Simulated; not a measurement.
Reaction (substitution at a C–O bond): `COC(O)O` + NH₃ → `COC(N)O` + H₂O

Calculated with an electronic-structure code (gas phase, PBE0-D4/def2-TZVP geometries, no zero-point term in ΔE). CCSD(T)/CBS adds triple-zeta CCSD(T) − MP2 to the extrapolated MP2 energy (def2 sets, frozen cores). This one scheme is used for every species. DFT in def2-TZVPP. B3LYP here is the variant with VWN-RPA as its local correlation; programs differ in this. Each species was taken in one conformer, which may not be the lowest.

`COC(O)O`:

Z-matrix (Å, degrees):
```
C
O 1 1.410
H 1 1.089 2 107.0
H 1 1.094 2 111.3 3 -119.5
H 1 1.097 2 111.2 3 118.9
C 2 1.397 1 113.4 3 -178.8
O 6 1.384 2 106.4 1 172.0
O 6 1.376 2 113.5 1 -68.0
H 6 1.101 2 109.7 1 50.0
H 7 0.962 6 107.1 2 -29.4
H 8 0.965 6 106.8 2 -72.3
```

NH₃:

```xyz
4

N    -0.011   -0.012    0.281
H    -0.529   -0.769   -0.148
H    -0.400    0.853   -0.075
H     0.940   -0.072   -0.059
```

`COC(N)O`:

Cartesian coordinates in Å:
```
C -1.313 0.887 -0.771
O -0.856 -0.082 0.146
C 0.514 -0.311 0.082
N 0.903 -1.370 0.949
O 1.164 0.871 0.458
H -1.012 0.632 -1.796
H -0.931 1.882 -0.528
H -2.401 0.891 -0.713
H 0.785 -0.585 -0.954
H 0.539 -2.254 0.619
H 0.527 -1.195 1.875
H 2.081 0.636 0.631
```

H₂O:

```xyz
3

O     0.131    0.264   -0.254
H    -0.778   -0.007   -0.111
H     0.647   -0.257    0.365
```

```tsv
level	ΔE (kcal/mol)	difference from CCSD(T)/CBS
PBE-D4	1.5	1.1
ωB97X-V	1.8	1.4
ωB97M-V	1.6	1.2
PBE	1.9	1.5
r2SCAN	2.2	1.8
PBE0	1.6	1.2
B3LYP	2.2	1.8
HF/def2-TZVPP	2.7	2.3
MP2/def2-TZVPP	0.5	0.1
SCS-MP2/def2-TZVPP	0.9	0.5
CCSD/def2-TZVPP	1.2	0.8
HF/def2-QZVPP	2.6	2.2
MP2/def2-QZVPP	0.0	-0.4
SCS-MP2/def2-QZVPP	0.5	0.1
HF/CBS(def2)	2.6	2.2
CCSD/CBS(def2)	0.4	0.0
CCSD(T)/CBS	0.4	0
```

Largest T1 diagnostic among the species: 0.011.

In def2-TZVPP, CCSD(T) changes the Hartree–Fock value by −1.5 kcal/mol (the triples alone add −0.0 kcal/mol) and MP2 changes it by −2.2 kcal/mol.

CCSD(T)/CBS has its own doubt, a few kJ/mol and more with outer-core shells, so smaller differences from it don't rank the levels.

Wall-clock times of runs on species here (3 to 12 atoms): PBE0-D4/def2-TZVPP single point (4 runs), 0.2 to 2.4 s each on 2 to 4 threads; PBE-D4/def2-TZVPP single point (4 runs), 0.25 to 2.2 s each on 2 to 4 threads; wB97M-V/def2-TZVPP single point (4 runs), 0.55 to 9 s each on 2 to 4 threads; CCSD(T)/def2-QZVPP single point (2 runs), 1.4 to 10 s each on 2 threads; PBE0-D4/def2-TZVP relaxation (4 runs), 0.8 to 24 s each on 2 to 4 threads; CCSD(T)/def2-TZVPP single point (4 runs), 0.3 s to 2.7 min each on 2 to 4 threads. They ran on various AMD EPYC, Arm Neoverse and Intel Xeon processors (where recorded). Some hosts were shared, and the program was a development build.
